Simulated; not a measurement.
Born–Oppenheimer molecular dynamics of CH₆BCl (9 atoms, charge 0, multiplicity 1). It starts at the highest image of a converged band, a first-order saddle point between two minima.

Method: RKS PBE0-D4/def2-SVP.

```json
{"ensemble": "NVE (velocity Verlet)", "time step": "0.5 fs", "steps asked": "200", "starting velocities drawn for": "300 K", "seed": "5913"}
```

Frames 1 fs apart, positions in Å, forces in eV/Å.

Velocities at 60 fs (Å/ps):

```
B -0.64 14.98 -1.10
C 0.80 2.35 -0.24
H -17.51 6.20 -4.02
H 10.70 3.14 -0.99
H 11.37 19.60 6.02
H 2.06 0.46 16.84
H -1.14 9.48 -6.41
Cl -0.46 -5.38 1.94
H 7.92 -38.13 -64.84
```

```xyz
9
Properties=species:S:1:pos:R:3:forces:R:3 time_fs=60 energy_less_start_eV=-0.295 T=626
B 0.048 0.114 0.287 0.17 0.38 0.78
C -0.025 0.190 1.875 0.24 0.42 -0.44
H -0.791 -0.470 2.313 0.07 0.13 0.02
H 0.967 0.002 2.302 0.01 -0.23 0.33
H -0.282 1.230 2.182 -0.06 -0.20 -0.19
H 1.154 0.168 -0.258 -0.54 -0.16 0.04
H -0.977 0.267 -0.337 0.06 -0.18 -0.22
Cl -0.200 -2.546 0.355 0.11 0.33 -1.72
H -0.285 -3.104 1.467 -0.07 -0.48 1.40
9
Properties=species:S:1:pos:R:3:forces:R:3 time_fs=61 energy_less_start_eV=-0.201 T=524
B 0.048 0.129 0.287 0.03 0.33 0.88
C -0.024 0.193 1.875 0.19 0.67 -0.18
H -0.808 -0.463 2.309 0.31 0.28 -0.05
H 0.977 0.004 2.303 -0.29 -0.24 0.22
H -0.271 1.248 2.187 0.00 -0.57 -0.30
H 1.153 0.168 -0.241 -0.41 -0.12 -0.09
H -0.978 0.276 -0.344 0.13 -0.17 -0.18
Cl -0.200 -2.551 0.357 0.20 1.12 -3.02
H -0.278 -3.145 1.410 -0.16 -1.29 2.71
9
Properties=species:S:1:pos:R:3:forces:R:3 time_fs=62 energy_less_start_eV=-0.174 T=494
B 0.047 0.145 0.287 -0.15 0.25 0.96
C -0.023 0.196 1.875 0.20 0.81 -0.01
H -0.822 -0.454 2.305 0.46 0.37 -0.09
H 0.985 0.003 2.305 -0.54 -0.24 0.12
H -0.260 1.260 2.189 0.02 -0.76 -0.34
H 1.149 0.166 -0.225 -0.21 -0.07 -0.23
H -0.977 0.283 -0.353 0.19 -0.15 -0.12
Cl -0.200 -2.556 0.357 0.18 1.30 -3.07
H -0.272 -3.199 1.379 -0.15 -1.50 2.77
9
Properties=species:S:1:pos:R:3:forces:R:3 time_fs=63 energy_less_start_eV=-0.238 T=563
B 0.046 0.160 0.287 -0.33 0.14 1.02
C -0.022 0.199 1.874 0.23 0.83 0.04
H -0.831 -0.441 2.299 0.50 0.36 -0.08
H 0.987 0.001 2.309 -0.66 -0.24 0.05
H -0.249 1.266 2.188 0.00 -0.73 -0.32
H 1.143 0.164 -0.211 0.01 -0.02 -0.36
H -0.975 0.288 -0.364 0.22 -0.12 -0.05
Cl -0.201 -2.561 0.357 0.08 0.65 -1.87
H -0.267 -3.266 1.374 -0.06 -0.86 1.58
9
Properties=species:S:1:pos:R:3:forces:R:3 time_fs=64 energy_less_start_eV=-0.283 T=611
B 0.045 0.176 0.289 -0.44 0.01 1.02
C -0.020 0.204 1.873 0.27 0.76 -0.05
H -0.836 -0.424 2.293 0.41 0.27 -0.03
H 0.984 -0.004 2.313 -0.63 -0.24 0.02
H -0.237 1.265 2.184 -0.05 -0.50 -0.23
H 1.137 0.162 -0.200 0.20 0.02 -0.46
H -0.971 0.293 -0.374 0.23 -0.09 0.00
Cl -0.201 -2.566 0.357 -0.02 -0.38 -0.35
H -0.263 -3.342 1.383 0.03 0.16 0.07
9
Properties=species:S:1:pos:R:3:forces:R:3 time_fs=65 energy_less_start_eV=-0.250 T=576
B 0.044 0.192 0.292 -0.43 -0.14 0.96
C -0.019 0.209 1.873 0.29 0.60 -0.25
H -0.837 -0.405 2.287 0.22 0.10 0.05
H 0.974 -0.011 2.318 -0.46 -0.25 0.04
H -0.227 1.259 2.178 -0.11 -0.10 -0.09
H 1.132 0.160 -0.194 0.29 0.06 -0.50
H -0.964 0.296 -0.385 0.20 -0.04 0.05
Cl -0.201 -2.570 0.356 -0.08 -1.28 0.78
H -0.259 -3.416 1.394 0.09 1.06 -1.05
9
Properties=species:S:1:pos:R:3:forces:R:3 time_fs=66 energy_less_start_eV=-0.179 T=499
B 0.042 0.207 0.296 -0.28 -0.29 0.83
C -0.017 0.214 1.872 0.27 0.39 -0.49
H -0.836 -0.385 2.281 -0.04 -0.08 0.14
H 0.960 -0.021 2.323 -0.19 -0.27 0.09
H -0.217 1.252 2.171 -0.18 0.37 0.08
H 1.131 0.158 -0.193 0.28 0.10 -0.48
H -0.956 0.299 -0.396 0.14 0.01 0.09
Cl -0.202 -2.575 0.356 -0.11 -1.86 1.40
H -0.253 -3.479 1.394 0.11 1.63 -1.66
9
Properties=species:S:1:pos:R:3:forces:R:3 time_fs=67 energy_less_start_eV=-0.130 T=446
B 0.041 0.223 0.300 0.00 -0.44 0.62
C -0.015 0.220 1.871 0.18 0.22 -0.68
H -0.836 -0.366 2.277 -0.27 -0.23 0.21
H 0.944 -0.033 2.329 0.10 -0.28 0.15
H -0.209 1.249 2.165 -0.22 0.75 0.22
H 1.132 0.158 -0.196 0.16 0.14 -0.39
H -0.946 0.303 -0.405 0.05 0.07 0.11
Cl -0.202 -2.581 0.356 -0.11 -2.12 1.62
H -0.247 -3.528 1.379 0.11 1.89 -1.86
9
Properties=species:S:1:pos:R:3:forces:R:3 time_fs=68 energy_less_start_eV=-0.143 T=459
B 0.038 0.238 0.305 0.33 -0.58 0.34
C -0.013 0.226 1.869 0.01 0.17 -0.68
H -0.838 -0.349 2.275 -0.40 -0.29 0.22
H 0.929 -0.048 2.336 0.32 -0.26 0.18
H -0.203 1.252 2.161 -0.19 0.88 0.29
H 1.134 0.159 -0.203 -0.02 0.19 -0.26
H -0.935 0.306 -0.413 -0.04 0.11 0.13
Cl -0.202 -2.587 0.356 -0.09 -2.08 1.49
H -0.240 -3.559 1.347 0.09 1.85 -1.72
9
Properties=species:S:1:pos:R:3:forces:R:3 time_fs=69 energy_less_start_eV=-0.210 T=532
B 0.037 0.252 0.310 0.65 -0.70 0.04
C -0.011 0.232 1.867 -0.20 0.25 -0.43
H -0.843 -0.334 2.274 -0.39 -0.23 0.15
H 0.917 -0.065 2.345 0.39 -0.19 0.15
H -0.198 1.264 2.159 -0.11 0.71 0.27
H 1.136 0.161 -0.213 -0.20 0.23 -0.11
H -0.925 0.311 -0.420 -0.13 0.16 0.15
Cl -0.203 -2.593 0.357 -0.07 -1.69 1.04
H -0.232 -3.572 1.298 0.06 1.46 -1.25
9
Properties=species:S:1:pos:R:3:forces:R:3 time_fs=70 energy_less_start_eV=-0.273 T=601
B 0.036 0.266 0.315 0.88 -0.78 -0.28
C -0.009 0.238 1.865 -0.41 0.40 0.02
H -0.853 -0.322 2.275 -0.25 -0.09 0.03
H 0.909 -0.085 2.355 0.30 -0.06 0.04
H -0.195 1.283 2.160 0.01 0.31 0.18
H 1.137 0.166 -0.223 -0.33 0.27 0.02
H -0.917 0.318 -0.426 -0.20 0.19 0.18
Cl -0.203 -2.600 0.358 -0.04 -0.83 0.22
H -0.223 -3.571 1.238 0.03 0.61 -0.41
9
Properties=species:S:1:pos:R:3:forces:R:3 time_fs=71 energy_less_start_eV=-0.257 T=582
B 0.035 0.280 0.320 1.01 -0.82 -0.57
C -0.007 0.245 1.862 -0.56 0.51 0.57
H -0.864 -0.311 2.276 -0.04 0.08 -0.11
H 0.904 -0.104 2.365 0.10 0.11 -0.11
H -0.192 1.304 2.163 0.14 -0.15 0.07
H 1.134 0.173 -0.234 -0.39 0.29 0.12
H -0.910 0.326 -0.430 -0.25 0.22 0.21
Cl -0.204 -2.607 0.360 -0.02 0.51 -0.93
H -0.214 -3.565 1.173 0.01 -0.73 0.75
```

Of the whole run (100 fs, mean temperature of the second half 544 K): The conserved energy stayed within 0.27 meV per atom of its start (net change 0.13 meV per atom), so the integration is sound. The kinetic energy rose, since the run started high on the potential surface and went downhill. It ends in pieces (CH5B + ClH), so much of that is their flight and rotation, not heat. A run of 0.1 ps of so small a system gives no equilibrium averages. The orbitals stay closed-shell, which can raise the energy where a bond breaks towards radicals; this wasn't checked here.

Time of the run: 6.5 min on 1 thread of Arm Neoverse V2, on a shared host, peak memory 0.16 GiB.
